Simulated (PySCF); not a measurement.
The group X on formyl-X is varied. All species are isolated molecules in the gas phase. One relaxed conformer stands for each flexible species; it need not be the lowest. Strings in code marks are SMILES.

Calculation: B3LYP-D3(BJ)/def2-TZVP (PySCF). All candidates: neutral, multiplicity 1. B3LYP has the VWN-RPA correlation part, as in Gaussian. Delta-SCF ions had no search for a lower state. Excitations are Tamm–Dancoff values on a coarser integration grid. The basis has no diffuse functions, so Rydberg states are missing or too high.

The T1 excitation (TDA) comes out as 3.73 eV and the brightest of the four lowest singlets (TDA) comes out as 8.24 eV. The vertical ionisation energy (Delta-SCF) is 10.16 eV.

Identify which member has these values.
(A) `CCC=O` (C–C–C–O torsion 124°)
(B) `O=CC1CC1` (O–C–C–C torsion 147°)
(C) `CC=O`
(D) `O=C[SeH]` (O–C–Se–H torsion 180°)

C, `CC=O`. The others give `CCC=O` (C–C–C–O torsion 124°): 3.66 eV, 8.04 eV, 9.89 eV; `O=CC1CC1` (O–C–C–C torsion 147°): 3.84 eV, 7.14 eV, 9.68 eV; `O=C[SeH]` (O–C–Se–H torsion 180°): 3.93 eV, 6.08 eV, 10.04 eV
